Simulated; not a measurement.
Input for the program: U-CCSD(T)/6-31G on H2S (SMILES S), a point of a bond scan (R = 1.343 Å).

Input:
```yaml
crystal:
  periodic: [false, false, false]
  atoms:
    - {symbol: S, position_ang: [-0.00036763, 0.10310938, 0.00000000]}
    - {symbol: H, position_ang: [-0.96730834, -0.82833442, 0.00000000]}
    - {symbol: H, position_ang: [0.97319039, -0.82141573, 0.00000000]}
basis:
  gaussian:
    orbitals: 6-31G
correlation: {method: ccsd_t, electrons: outside_noble_gas}
scf: {omitted_lower_state_checks: [cluster_reference]}
magnetization: {spin_polarized: true, initial_magnetization: 0}
```

Q: Give the final energy of this run.

A: -398.7013 hartree (reference determinant -398.6270, T1 diagnostic 0.006).
